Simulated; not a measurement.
Input file for the program: U-CCSD(T)/cc-pV(D+d)Z on Si2, 2S+1 = 3, a point of a bond scan (R = 2.041 Å). Files ending in .json are basis or fitting sets from the Basis Set Exchange.

Input:
```yaml
crystal:
  periodic: [false, false, false]
  atoms:
    - {symbol: Si, position_ang: [-0.00000000, -0.00000000, -1.13385520]}
    - {symbol: Si, position_ang: [0.00000000, 0.00000000, 0.90708416]}
basis:
  gaussian:
    orbitals: cc-pV_D+d_Z.json
magnetization: {spin_polarized: true, initial_magnetization: 2}
correlation: {method: ccsd_t, electrons: outside_noble_gas}
scf: {omitted_lower_state_checks: [cluster_reference]}
```

Output:

```
Functional definition: HF
[...]
these checks for a lower state are left out or cut short: cluster_reference
integrals: 0.02 GiB planned
516 factors; integrals over basis functions are off by at most 9.6e-4 eV
mean field: 0.11 GiB planned
mean field evaluation 1: about -15720.5060 eV, gradient 5.2e0 eV
mean field evaluation 2: about -15720.7207 eV, gradient 5.3e0 eV
mean field evaluation 4: about -15721.0697 eV, gradient 6.0e-1 eV
mean field evaluation 8: about -15721.0794 eV, gradient 5.7e-3 eV
mean field evaluation 16: about -15721.1244 eV, gradient 5.3e-1 eV
mean field evaluation 32: about -15721.3753 eV, gradient 2.3e-2 eV
mean field evaluation 64: about -15721.3753 eV, gradient 2.5e-2 eV
mean field evaluation 96: about -15721.3756 eV, gradient 5.4e-3 eV
mean field evaluation 128: about -15721.3724 eV, gradient 1.7e-1 eV
mean field -15721.37565197 eV, -577.7498988786 hartree, gradient 2.2e-6 eV, S^2 2.015984; 10 other end points of the search recorded, 0 dependent functions left out
10 core orbitals not correlated
reference -15721.37565197 eV, -577.7498988786 hartree; 5, 3 occupied and 31, 33 virtual orbitals, 516 factors
second order -3.35946491 eV of doubles, -0.00000000 eV of singles
coupled cluster: 0.09 GiB planned
cycle   1  -3.98057170 eV  change   -6.2e-1 eV  update   7.7e-2
cycle   2  -4.24650072 eV  change   -2.7e-1 eV  update   3.1e-2
cycle   3  -4.26199183 eV  change   -1.5e-2 eV  update   7.2e-3
cycle   4  -4.26324881 eV  change   -1.3e-3 eV  update   2.0e-3
cycle   5  -4.26333012 eV  change   -8.1e-5 eV  update   6.6e-4
cycle   6  -4.26318352 eV  change    1.5e-4 eV  update   2.0e-4
cycle   7  -4.26324138 eV  change   -5.8e-5 eV  update   5.9e-5
cycle   8  -4.26325307 eV  change   -1.2e-5 eV  update   2.1e-5
cycle   9  -4.26324170 eV  change    1.1e-5 eV  update   6.7e-6
cycle  10  -4.26324524 eV  change   -3.5e-6 eV  update   1.7e-6
perturbative correction -0.17121789 eV, -0.0062921414 hartree
Total energy: -15725.81011509 eV, -577.9128623928 hartree
Checks for a lower state left out: cluster_reference
```

The run converged.

Cost: about 6 core-seconds (a rough figure).
